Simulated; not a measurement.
in.yaml

```yaml
crystal:
  periodic: [false, false, false]
  atoms:
    - {symbol: W, position_ang: [0.000000, 0.000000, 0.000000]}
    - {symbol: H, position_ang: [0.000000, 0.000000, 2.059000]}
basis:
  gaussian: {orbitals: def2-TZVP}
total_charge: 1
magnetization: {spin_polarized: true, initial_magnetization: 6}
hamiltonian: {xc: {name: B3LYP}}
```

```sh
$ dft run in.yaml --threads 1 --pin off --events-out ev --progress --plain --max-ram 2393MiB
```

The program prints:

```
437 factors; their error is unknown
mean field evaluation 1: about -1824.5778 eV, gradient 2.5e1 eV
mean field evaluation 2: about -1824.9162 eV, gradient 2.5e1 eV
mean field evaluation 4: about -1827.9647 eV, gradient 2.9e-1 eV
mean field evaluation 8: about -1827.9720 eV, gradient 5.3e-2 eV
mean field evaluation 16: about -1827.8768 eV, gradient 1.4e0 eV
mean field -1827.97207028 eV, -67.1767345388 hartree, gradient 2.6e-5 eV, S^2 12.000527; 2 other end points of the search recorded, 0 dependent functions left out
reference -1827.97226858 eV, -67.1767418264 hartree; 10, 4 occupied and 36, 42 virtual orbitals, 437 factors
Total energy: -1827.97226858 eV, -67.1767418264 hartree
```

Ran on 1 thread of Intel Xeon, shared host: 6 s wall, 0.11 GiB peak host memory.
